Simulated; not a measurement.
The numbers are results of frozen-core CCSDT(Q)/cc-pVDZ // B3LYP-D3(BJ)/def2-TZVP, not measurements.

Input:
```yaml
crystal:
  periodic: [false, false, false]
  atoms:
    - { symbol: C, position_ang: [-0.050468, 0.018442, 0.073685] }
    - { symbol: O, position_ang: [1.190918, -0.188246, 0.404621] }
    - { symbol: H, position_ang: [-0.717021, -0.830903, 0.282277] }
    - { symbol: H, position_ang: [-0.446574, 0.989396, 0.404646] }
basis:
  gaussian: { orbitals: cc-pVDZ }
correlation:
  method: ccsdt_q
magnetization:
  spin_polarized: true
  initial_magnetization: 2
```

Output:

```
WARN dft: RAYON_NUM_THREADS=2 ignored (pool sized by the plan → 2); use --threads N
Functional definition: HF
680 factors; integrals over basis functions are off by at most 2.2e-7 eV
mean field evaluation 1: about -3094.7967 eV, gradient 1.3e1 eV
mean field evaluation 2: about -3094.7986 eV, gradient 1.3e1 eV
mean field evaluation 4: about -3096.4995 eV, gradient 3.4e0 eV
mean field evaluation 8: about -3096.7722 eV, gradient 1.3e-1 eV
mean field evaluation 16: about -3096.4978 eV, gradient 3.4e0 eV
mean field evaluation 32: about -3095.4072 eV, gradient 1.0e-4 eV
mean field evaluation 64: about -3095.4072 eV, gradient 2.1e-2 eV
mean field -3096.77239147 eV, -113.8042863189 hartree, gradient 1.2e-6 eV, S^2 2.013012; 4 other end points of the search recorded, 0 dependent functions left out
determinant -3096.77239147 eV, -113.8042863189 hartree, with singles and doubles -3104.73453877 eV, -114.0968898350 hartree
determinant -3095.40721347 eV, -113.7541169526 hartree, with singles and doubles -3102.90125696 eV, -114.0295179713 hartree
2 core orbitals not correlated
reference -3096.77239147 eV, -113.8042863189 hartree; 7, 5 occupied and 29, 31 virtual orbitals, 680 factors
second order -7.12074237 eV of doubles, -0.00000000 eV of singles
cycle   1  -7.61664774 eV  change   -5.0e-1 eV  update   7.8e-2
cycle   2  -7.97930857 eV  change   -3.6e-1 eV  update   3.2e-2
cycle   3  -8.16992693 eV  change   -1.9e-1 eV  update   2.6e-2
cycle   4  -8.16177421 eV  change    8.2e-3 eV  update   1.3e-2
cycle   5  -8.16714240 eV  change   -5.4e-3 eV  update   5.9e-3
cycle   6  -8.17621997 eV  change   -9.1e-3 eV  update   2.5e-3
cycle   7  -8.17489201 eV  change    1.3e-3 eV  update   1.0e-3
cycle   8  -8.17467313 eV  change    2.2e-4 eV  update   4.7e-4
cycle   9  -8.17512517 eV  change   -4.5e-4 eV  update   2.1e-4
cycle  10  -8.17501498 eV  change    1.1e-4 eV  update   8.3e-5
cycle  11  -8.17509353 eV  change   -7.9e-5 eV  update   3.9e-5
cycle  12  -8.17509460 eV  change   -1.1e-6 eV  update   1.9e-5
cycle  13  -8.17509251 eV  change    2.1e-6 eV  update   9.0e-6
cycle  14  -8.17509399 eV  change   -1.5e-6 eV  update   4.6e-6
cycle  15  -8.17509954 eV  change   -5.6e-6 eV  update   2.2e-6
cycle  16  -8.17510055 eV  change   -1.0e-6 eV  update   1.3e-6
perturbative correction -0.01477794 eV, -0.0005430793 hartree
Total energy: -3104.96226997 eV, -114.1052588022 hartree
```
